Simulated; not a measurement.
# Si2 (disilicon) at 6 levels

Aim: a comparison of 6 runs (U-revPBE/3-21G, UBLYP/6-31G, UHSE06/3-21G, UPBE/3-21G, UPBE/6-31G, UBCCD(T)/6-31G) of Si2 (disilicon). 

The calculation is run with an electronic-structure code.

65 further runs of the same task are left out: 32 that didn't finish, 33 set aside as unsound or not needed.

## (1) Starting point

Si2: 2 atoms, total charge 0, spin state triplet. SMILES: `[Si]=[Si]`. The Si2–Si1 distance was set to 5.435 Å, away from the relaxed value.

## (2) The energy at U-revPBE/3-21G (run 1)

The input, in.yaml:

```yaml
crystal:
  periodic: [false, false, false]
  atoms:
    - {symbol: Si, position_ang: [0.000000, 0.000000, -3.261290]}
    - {symbol: Si, position_ang: [0.000000, 0.000000, 2.174210]}
basis:
  gaussian:
    orbitals: 3-21G.json
accuracy: high
hamiltonian:
  xc: {name: revPBE}
magnetization:
  spin_polarized: true
  initial_magnetization: 2
```

The basis set 3-21G is read from a file made from the Basis Set Exchange's data (not shown).

Command:

```console
$ dft run in.yaml --threads 1 --pin off --max-ram 2610MiB --events-out events.jsonl --progress --plain --runs-dir runs
```

What it wrote, shortened:

```text
Warning: RAYON_NUM_THREADS=1 ignored (pool sized by the plan → 1); use --threads N
Functional definition: revPBE
  name "revPBE"
[...]
504 factors; integrals over basis functions are off by at most 2.9e-9 eV
[...]
mean field -15661.85473905 eV, -575.5625456737 hartree, gradient 1.2e-8 eV, S^2 2.999132; 30 other end points of the search recorded, 0 dependent functions left out
reference -15661.85474257 eV, -575.5625458032 hartree; 15, 13 occupied and 11, 13 virtual orbitals, 504 factors
Total energy: -15661.85474257 eV, -575.5625458032 hartree
```

Wall time 48 s (1 thread of Arm Neoverse V1, shared host); peak memory 0.11 GiB.

## (3) The energy at UBLYP/6-31G (run 2)

in.yaml, as its differences from that of step 2:

```diff
@@ -7,6 +7,4 @@
   gaussian:
-    orbitals: 3-21G.json
-accuracy: high
-hamiltonian:
-  xc: {name: revPBE}
+    orbitals: 6-31G
+total_charge: 0
 magnetization:
@@ -14 +12,4 @@
   initial_magnetization: 2
+hamiltonian:
+  xc: {name: BLYP}
+accuracy: high
```

Command:

```console
$ dft run in.yaml --threads 1 --pin off --max-ram 2610MiB --events-out events.jsonl --progress --plain --runs-dir runs
```

What it wrote, shortened:

```text
Warning: RAYON_NUM_THREADS=1 ignored (pool sized by the plan → 1); use --threads N
Functional definition: BLYP
  name "BLYP"
[...]
482 factors; integrals over basis functions are off by at most 2.7e-9 eV
[...]
mean field -15747.18805403 eV, -578.6984871582 hartree, gradient 4.9e-8 eV, S^2 2.998573; 30 other end points of the search recorded, 0 dependent functions left out
reference -15747.18809722 eV, -578.6984887455 hartree; 15, 13 occupied and 11, 13 virtual orbitals, 482 factors
Total energy: -15747.18809722 eV, -578.6984887455 hartree
```

Run time: 43 s. Hardware: 1 thread of Arm Neoverse V1, shared host; peak memory 0.11 GiB.

## (4) The energy at UHSE06/3-21G (run 3)

The input, molecule.yaml:

```yaml
crystal:
  periodic: [false, false, false]
  atoms:
    - {symbol: Si, position_ang: [0.000000, 0.000000, -3.261290]}
    - {symbol: Si, position_ang: [0.000000, 0.000000, 2.174210]}
basis:
  gaussian:
    orbitals: 3-21G.json
accuracy: high
hamiltonian:
  xc: {name: HSE06}
magnetization:
  spin_polarized: true
  initial_magnetization: 2
```

The basis set 3-21G is read from a file made from the Basis Set Exchange's data (not shown).

Command:

```console
$ dft run molecule.yaml --threads 1 --pin off --max-ram 2610MiB --events-out events.jsonl --progress --plain --runs-dir runs
```

What it wrote, shortened:

```text
Warning: RAYON_NUM_THREADS=1 ignored (pool sized by the plan → 1); use --threads N
Functional definition: HSE06
  name "HSE06"
[...]
504 factors; integrals over basis functions are off by at most 2.9e-9 eV
86 factors; integrals over basis functions are off by at most 2.2e-9 eV
[...]
mean field -15658.21334816 eV, -575.4287270267 hartree, gradient 1.4e-8 eV, S^2 2.999702; 25 other end points of the search recorded, 0 dependent functions left out
reference -15658.21335098 eV, -575.4287271301 hartree; 15, 13 occupied and 11, 13 virtual orbitals, 504 factors
Total energy: -15658.21335098 eV, -575.4287271301 hartree
```

Run time: 76 s. Hardware: 1 thread of Arm Neoverse V1, shared host; peak memory 0.13 GiB.

Runs 4 to 5 aren't shown in full; the table further down has their settings and results.

## (5) A single-point energy at UBCCD(T)/6-31G (run 6)

The input, input.yaml:

```yaml
crystal:
  periodic: [false, false, false]
  atoms:
    - symbol: Si
      position_ang: [0.000000, 0.000000, -3.261290]
    - symbol: Si
      position_ang: [0.000000, 0.000000, 2.174210]
basis:
  gaussian:
    orbitals: 6-31G
correlation:
  method: bccd_t
  frozen_orbitals: {Si: 5}
accuracy: high
magnetization:
  spin_polarized: true
  initial_magnetization: 2
scf:
  omitted_lower_state_checks: [cluster_reference, increment]
```

Command:

```console
$ dft run input.yaml --threads 1 --pin off --max-ram 2610MiB --events-out events.jsonl --progress --plain --runs-dir runs
```

What it wrote:

```text
Warning: RAYON_NUM_THREADS=1 ignored (pool sized by the plan → 1); use --threads N
[... 29 lines left out ...]
10 core orbitals not correlated: weight in the atoms' cores, before any rotation towards them, 1.000 or more for the frozen orbitals, at most 0.000 for the correlated occupied ones
[... 83 lines left out ...]
WARN: these amplitudes may be one of several solutions (largest doubles amplitude 0.65, level shift 0.00 eV)
Total energy: -15720.12956404 eV, -577.7041059918 hartree
Checks for a lower state left out: cluster_reference, increment
```

Run time: 4.5 s. Hardware: 1 thread of Arm Neoverse V1, shared host.

## (6) All runs side by side

| run | level | frozen core orbitals | energy (Eh) | ⟨S²⟩ | wall time |
| --- | --- | --- | --- | --- | --- |
| 1 | U-revPBE/3-21G | – | -575.562546 | 2.999 | 48 s |
| 2 | UBLYP/6-31G | – | -578.698489 | 2.999 | 43 s |
| 3 | UHSE06/3-21G | – | -575.428727 | 3.000 | 76 s |
| 4 | UPBE/3-21G | – | -575.377350 | 2.999 | 42 s |
| 5 | UPBE/6-31G | – | -578.388602 | 2.999 | 45 s |
| 6 | UBCCD(T)/6-31G | 10 | -577.704106 | 3.000 | 4.5 s |

## (7) Summary of results

| quantity | value |
| --- | --- |
| run 6: total energy | -577.70411 Eh |
| run 6: correlation energy (10 core orbitals frozen) | -66.6 mEh |
| run 6: (T) correction | -3.13 mEh |
| run 6: ⟨S²⟩ of the reference determinant | 3.000 |

**Reading.** Totals of different functionals can't be ranked against each other. Spin contamination of the reference: run 6 ⟨S²⟩ = 3.00, run 3 ⟨S²⟩ = 3.00, run 4 ⟨S²⟩ = 3.00, run 1 ⟨S²⟩ = 3.00, run 5 ⟨S²⟩ = 3.00, run 2 ⟨S²⟩ = 3.00. Where it is this large, the reference is a mixture of spin states, and values that rest on it are in doubt. All runs together took 4.3 min, the longest 76 s.
